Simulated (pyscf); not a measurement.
A first-order saddle from PySCF, ωB97X-D3(BJ)/def2-SVP:

```xyz
12

N     -0.9628     0.1307    -0.1544
In     0.6604     1.2530    -1.2883
H     -1.3782     0.7577    -1.2818
H     -0.9614    -0.8691    -0.3572
H      1.7035     0.1376    -2.0536
H      0.7156     2.9157    -0.8949
O      0.9863     1.0049     1.4168
Si    -0.6532     0.5666     1.4813
H      1.3187     1.6893     2.0073
H     -1.2350     1.2189    -2.1899
H     -1.4285     1.7566     1.9293
H     -0.8441    -0.5648     2.4304
```
Charge 0, spin multiplicity 1.

Surface: singlet, charge 0. Lowest wavenumbers (cm⁻¹): 1467i, 75, 102, 204, 242.

### Question
What reaction is this the transition state of?

### Answer
`[NH2][SiH2][OH]` + `[InH3]` ⇌ `[OH][SiH2][NH][InH2]` + `[H][H]`, a four-centre exchange read from left to right: H–N, H–In broken and In–N, H–H formed. At ωB97M-D3(BJ)/def2-TZVP it lies +21.2 kcal/mol from the left side and +22.7 kcal/mol from the right (each side as separated species at their lowest minima found). On the reactant side the descent ends in an adduct with a In–N contact, 21.9 kcal/mol under the separated species and 37.7 kcal/mol under the saddle at ωB97X-D3(BJ)/def2-TZVP. On the product side the descent ends in a weakly bound complex of the two products, 1.7 kcal/mol under the separated species and 25.2 kcal/mol under the saddle at ωB97X-D3(BJ)/def2-TZVP. What is counted as formed (In–N) is already present as a longer contact in the reactant adduct; forming that adduct is a step of its own. At the saddle there is also a short H–In contact that neither side keeps. At ωB97X-D3(BJ)/def2-TZVP the barrier from the zero used here is 15.9 kcal/mol. HO–SiH₂–NH–InH₂ is closed into a four-membered ring by a dative In–O contact, also when separated from H₂; In and Si sit close across this ring without a bond of their own. One saddle was located; it need not be the lowest between these sides. Elements past Kr carry the def2 core potentials, without spin-orbit coupling.
